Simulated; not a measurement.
# Solid ammonia

Method: rVV10 (PAW).

Settings: plane-wave cutoff 520 eV, 8×8×8 k mesh, Fermi–Dirac smearing 0.01 eV, scalar-relativistic PAW data made under PBE.

Cell (relaxed at this level):

Space group P2₁3 (No. 198); a = 4.961 Å, b = 4.961 Å, c = 4.961 Å, α = 90.00°, β = 90.00°, γ = 90.00°

```tsv
atom	site	symmetry	x	y	z
H	12b	1	0.1047	0.3746	0.2745
N	4a	.3.	0.2077	0.2077	0.2077
```

```
Quantity                   Result
---------------  ----------------
bulk modulus B0          10.4 GPa
band gap         4.19 eV (direct)
```

Note: the bulk modulus comes from volumes at which shape and atoms were relaxed.
